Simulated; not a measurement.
Program: an electronic-structure code.

Input:

```yaml
crystal:
  periodic: [false, false, false]
  atoms:
    - { symbol: Si, position_ang: [-0.8001, -0.1413, -0.3871] }
    - { symbol: S, position_ang: [0.8032, 0.1618, 1.5353] }
    - { symbol: H, position_ang: [-0.1705, -1.1022, -1.2824] }
    - { symbol: H, position_ang: [-1.4688, 1.1415, -0.5174] }
    - { symbol: H, position_ang: [-1.7657, -0.9706, 0.3694] }
    - { symbol: H, position_ang: [1.1791, 0.9209, -0.0504] }
    - { symbol: H, position_ang: [0.6856, 0.8898, -0.8947] }
    - { symbol: H, position_ang: [1.5374, -0.8998, 1.2273] }
magnetization:
  spin_polarized: true
basis:
  gaussian: { orbitals: def2-SVP }
hamiltonian:
  xc: { name: BHLYP }
md:
  timestep: 0.5
  n_steps: 25
  ensemble: langevin
  temperature: 300.0
  initial_velocities: maxwell_boltzmann
  seed: 194690
```

Launched with:

```bash
$ dft run input.yaml --threads 1 --pin off --max-ram 2048MiB --backend cpu --events-out ev --progress --plain --runs-dir out
```

Task: What happens when this is run?

Result: The program refused the input.

```
Error: YAML parse error: error: line 21 column 13: unknown variant `langevin`, expected one of nve, nve_milne, nvt_langevin, nvt_nose_hoover, npt_langevin
  --> <input>:21:13
   |
19 |   timestep: 0.5
20 |   n_steps: 25
21 |   ensemble: langevin
   |             ^ unknown variant `langevin`, expected one of nve, nve_milne, nvt_langevin, nvt_nose_hoover, npt_langevin
22 |   temperature: 300.0
23 |   initial_velocities: maxwell_boltzmann
```

The BHLYP/def2-SVP dynamics run behind this (8 atoms in its input) lasted 0.01 s of wall time on one thread of Intel Xeon 6975P-C (Granite Rapids). The host was shared, so the time is rough. The program was a development build.
